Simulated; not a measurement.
in.yaml

```yaml
crystal:
  periodic: [false, false, false]
  atoms:
    - {symbol: N, position_ang: [0.000000, 0.000000, 0.393633]}
    - {symbol: Li, position_ang: [0.000000, 0.000000, -1.716267]}
    - {symbol: H, position_ang: [0.000000, 0.000000, 1.322633]}
basis:
  gaussian: {orbitals: cc-pVDZ}
magnetization: {spin_polarized: false, initial_magnetization: 3}
hamiltonian: {pseudopotentials: {relativity: scalar}}
correlation: {method: fic_mrcisd_q_relaxed, electrons: outside_noble_gas, active_space: {window: {electrons: 3, orbitals: 5}}}
```

```sh
$ dft run in.yaml --threads 1 --pin off --events-out ev --progress --plain --max-ram 2393MiB
```

Output:

```
310 factors; integrals over basis functions are off by at most 9.9e-4 eV
mean field evaluation 1: about -1698.0513 eV, gradient 9.7e0 eV
mean field evaluation 2: about -1698.0586 eV, gradient 9.7e0 eV
mean field evaluation 4: about -1698.5346 eV, gradient 9.3e-1 eV
mean field evaluation 8: about -1698.5447 eV, gradient 2.0e-4 eV
mean field -1698.54465562 eV, -62.4203647792 hartree, gradient 4.8e-6 eV, S^2 3.750000; 0 other end points of the search recorded, 0 dependent functions left out
reference -1698.54465562 eV, -62.4203647792 hartree; 7, 4 occupied and 26, 29 virtual orbitals, 310 factors
state -1698.65674870 eV, -62.4244841238 hartree
contracted CI cycle   1: correlation 0.00000000 eV, 0.0000000000 hartree, residual 1.74e1 eV
contracted CI cycle   2: correlation -3.26070752 eV, -0.1198287912 hartree, residual 2.31e0 eV
contracted CI cycle   3: correlation -3.33363510 eV, -0.1225088304 hartree, residual 6.08e-1 eV
contracted CI cycle   4: correlation -3.34033705 eV, -0.1227551223 hartree, residual 2.08e-1 eV
contracted CI cycle   5: correlation -3.34126494 eV, -0.1227892217 hartree, residual 8.60e-2 eV
contracted CI cycle   6: correlation -3.34142643 eV, -0.1227951565 hartree, residual 3.63e-2 eV
contracted CI cycle   7: correlation -3.34145160 eV, -0.1227960815 hartree, residual 1.37e-2 eV
contracted CI cycle   8: correlation -3.34145544 eV, -0.1227962226 hartree, residual 4.68e-3 eV
contracted CI cycle   9: correlation -3.34145588 eV, -0.1227962387 hartree, residual 1.53e-3 eV
contracted CI cycle  10: correlation -3.34145592 eV, -0.1227962403 hartree, residual 4.38e-4 eV
state -1698.65674870 eV, -62.4244841238 hartree; corrected -1702.14765661 eV, -62.5527726234 hartree
Total energy: -1702.14765661 eV, -62.5527726234 hartree
Relativity: scalar
```

Ran on 1 thread of Arm Neoverse V2, shared host: 0.72 s wall, 0.14 GiB peak host memory.
